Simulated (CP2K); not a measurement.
**CH3P (phosphethene), run twice**

Wanted: energy and gradient of CH3P (phosphethene), PM3.

The results are computed with CP2K 2026.2.

5 further runs of the same task are left out: 3 that didn't finish, 2 set aside as unsound or not needed.

**1. The structure to begin with**

CH3P has 5 atoms, charge 0, and is taken as a singlet. SMILES: `C=P`. The shape is that of a GFN2-xTB optimisation.

Bond lengths: C1–P2 1.663 Å, C1–H3 1.078 Å, C1–H4 1.077 Å, P2–H5 1.408 Å. Angles: C1–P2–H5 97.7°, P2–C1–H3 119.7°, P2–C1–H4 124.4°, H3–C1–H4 115.8°.

**2. The input as first written**

gas.inp reads:

```
&GLOBAL
  PROJECT_NAME gas
  RUN_TYPE ENERGY_FORCE
  PRINT_LEVEL MEDIUM
&END GLOBAL
&FORCE_EVAL
  METHOD QS
  &DFT
    CHARGE 0
    MULTIPLICITY 1
    &QUICKSTEP
      METHOD PM3
      EPS_DEFAULT 1.0E-10
      &SE
        &COULOMB
          CUTOFF [angstrom] 50
          RC_RANGE [angstrom] 0
        &END COULOMB
        &EXCHANGE
          CUTOFF [angstrom] 50
          RC_RANGE [angstrom] 0
        &END EXCHANGE
      &END SE
    &END QS
    &POISSON
      PERIODIC NONE
      POISSON_SOLVER ANALYTIC
    &END POISSON
    &SCF
      SCF_GUESS ATOMIC
      EPS_SCF 1.0E-06
      MAX_SCF 100
      &DIAGONALIZATION
        ALGORITHM STANDARD
      &END DIAGONALIZATION
      &MIXING
        METHOD DIRECT_P_MIXING
        ALPHA 0.4
      &END MIXING
    &END SCF
    &PRINT
      &MOMENTS
        PERIODIC F
        REFERENCE COM
        MAX_MOMENT 1
      &END MOMENTS
      &MO ON
        ENERGIES T
        OCCUPATION_NUMBERS T
        NDIGITS 6
        &EACH
          QS_SCF 0
        &END EACH
        ADD_LAST NUMERIC
      &END MO
      &HIRSHFELD OFF
      &END HIRSHFELD
    &END PRINT
  &END DFT
  # atoms, cell and kinds
  &SUBSYS
    # vacuum box
    &CELL
      ABC [angstrom] 17.5 19 17.6
      PERIODIC NONE
    &END CELL
    &COORD
      C     -0.215490    -0.492820     0.091040
      P      0.745240     0.776720     0.571430
      H     -0.319450    -1.355480     0.729180
      H     -0.760850    -0.526780    -0.836820
      H      0.550550     1.598360    -0.554830
    &END COORD
    &TOPOLOGY
      &CENTER_COORDINATES
      &END CENTER_COORDINATES
    &END TOPOLOGY
  &END SUBSYS
  # extra output
  &PRINT
    &FORCES ON
    &END FORCES
  &END PRINT
&END FORCE_EVAL
```

Command:

```console
$ OMP_NUM_THREADS=1 cp2k.psmp -i gas.inp -o gas.out
```

Standard output:

```text
Possible matches for unknown subsection

 QUICKSTEP

   keyword UKS in section %__ROOT__%FORCE_EVAL%DFT score:  104
   keyword MULTIP in section %__ROOT__%FORCE_EVAL%DFT score:  104
   keyword ROKS in section %__ROOT__%FORCE_EVAL%DFT score:  103
   enum MULLIKEN in section %__ROOT__%FORCE_EVAL%DFT for keyword PLUS_U_METHOD score:  103
   keyword SUBCELLS in section %__ROOT__%FORCE_EVAL%DFT score:  103

 *******************************************************************************
 *   ___                                                                       *
 *  /   \                                                                      *
 * [ABORT]                                                                     *
 *  \___/               unknown subsection QUICKSTEP of section DFT            *
 *    |                                                                        *
 *  O/|                                                                        *
 * /| |                                                                        *
 * / \                                               input/input_parsing.F:192 *
 *******************************************************************************

 ===== Routine Calling Stack =====

            4 section_vals_parse
            3 section_vals_parse
            2 section_vals_parse
            1 read_input
```

It took 1.2 s on 1 thread of AMD EPYC 7R43 (Zen 3), shared host; peak memory 0.16 GiB.

**3. Reading the log**

The input was rejected.

The log says `\___/               unknown subsection QUICKSTEP of section DFT`. The fault: unknown section.

**4. Try two**

qs.inp reads:

```
&GLOBAL
    PROJECT_NAME qs
    RUN_TYPE ENERGY_FORCE
    PRINT_LEVEL MEDIUM
&END GLOBAL

&FORCE_EVAL
    METHOD Quickstep
    &DFT
        ! Quickstep
        &QS
            METHOD PM3
            EPS_DEFAULT 1.0E-10
            &SE
                &COULOMB
                    CUTOFF [angstrom] 50
                    RC_RANGE [angstrom] 0
                &END COULOMB
                &EXCHANGE
                    CUTOFF [angstrom] 50
                    RC_RANGE [angstrom] 0
                &END EXCHANGE
            &END SE
        &END QS
        &POISSON
            PERIODIC NONE
            POISSON_SOLVER ANALYTIC
        &END POISSON
        ! SCF settings
        &SCF
            SCF_GUESS ATOMIC
            EPS_SCF 1.0E-06
            MAX_SCF 100
            &DIAGONALIZATION
                ALGORITHM STANDARD
            &END DIAGONALIZATION
            &MIXING
                METHOD DIRECT_P_MIXING
                ALPHA 0.4
            &END MIXING
        &END SCF
        ! extra output
        &PRINT
            &MOMENTS
                PERIODIC F
                REFERENCE COM
                MAX_MOMENT 1
            &END MOMENTS
            &MO ON
                ENERGIES T
                OCCUPATION_NUMBERS T
                NDIGITS 6
                &EACH
                    QS_SCF 0
                &END EACH
                ADD_LAST NUMERIC
            &END MO
            &HIRSHFELD OFF
            &END HIRSHFELD
        &END PRINT
    &END DFT
    ! atoms, cell and kinds
    &SUBSYS
        &CELL
            ABC 17.5 19 17.6
            PERIODIC NONE
        &END CELL
        &COORD
            C     -0.215490    -0.492820     0.091040
            P      0.745240     0.776720     0.571430
            H     -0.319450    -1.355480     0.729180
            H     -0.760850    -0.526780    -0.836820
            H      0.550550     1.598360    -0.554830
        &END COORD
        &TOPOLOGY
            &CENTER_COORDINATES
            &END CENTER_COORDINATES
        &END TOPOLOGY
    &END SUBSYS
    ! extra output
    &PRINT
        &FORCES ON
        &END FORCES
    &END PRINT
&END FORCE_EVAL
```

Command:

```console
$ OMP_NUM_THREADS=1 cp2k.psmp -i qs.inp -o qs.out
```

Standard output:

```text
CP2K| version string:                                       CP2K version 2026.2
[...]
 GLOBAL| Method name                                                        CP2K
[...]
 GLOBAL| Run type                                                   ENERGY_FORCE
[...]
                             - Atoms:                                          5
[...]
                             - Spherical basis functions:                     11
[...]
 Number of electrons:                                                         12
[...]
     1 P_Mix/Diag. 0.40E+00    0.0     0.75972727        -7.6749084674 -7.67E+00
[...]
    15 DIIS/Diag.  0.21E-06    0.0     0.00000040       -10.4554477548 -2.78E-12
  *** SCF run converged in    15 steps ***
  Core-core repulsion energy [eV]:                            340.39663339179720
  Core Hamiltonian energy [eV]:                              -411.23393530057120
  Two-electron integral energy [eV]:                         -427.33980068073396
  Electronic energy [eV]:                                    -624.90383564093815
  Total energy [eV]:                                         -284.50720224914102
  Atomic reference energy [eV]:                               285.87463942428860
  Heat of formation [kcal/mol]:                                31.53385288302903
[...]
 SE_DIPOLE| Moment [Debye]          0.49184590       0.10061118       0.77120393
 SE_DIPOLE| Derivative [a.u.]       0.00000000       0.00000000       0.00000000
 ENERGY| Total FORCE_EVAL ( QS ) energy [hartree]            -10.455447754840817
 FORCES| Atomic forces [hartree/bohr]
 FORCES|   Atom     x               y               z               |f|
 FORCES|      1  2.67468129E-02  3.22767441E-02  1.61875297E-02   4.49356911E-02
 FORCES|      2 -2.71111389E-02 -2.44320433E-02 -2.44107375E-02   4.39069778E-02
 FORCES|      3 -2.25968527E-03 -3.35154626E-03 -7.27539074E-04   4.10711005E-03
 FORCES|      4 -2.36971470E-03 -3.52298167E-03 -7.83438510E-04   4.31749042E-03
 FORCES|      5  4.99372596E-03 -9.70172938E-04  9.73418540E-03   1.09833010E-02
 FORCES| Sum    -1.80411242E-16  2.35922393E-16  0.00000000E+00
 FORCES| Total atomic force                                       2.96997629E-16
[...]
```

It took 1.1 s on 1 thread of AMD EPYC 7R43 (Zen 3), shared host; peak memory 0.18 GiB.

**5. Summary of results**

Level: PM3.

| quantity | value |
| --- | --- |
| total energy | -10.45545 Eh |
| dipole moment | 0.92 D |
| HOMO energy | -9.60 eV |
| heat of formation at this unrelaxed shape | 31.5 kcal/mol |
| largest force on an atom | 2.311 eV/Å |

In words: The largest force is 2.31 eV/Å: the shape isn't a stationary point for this species at this level.
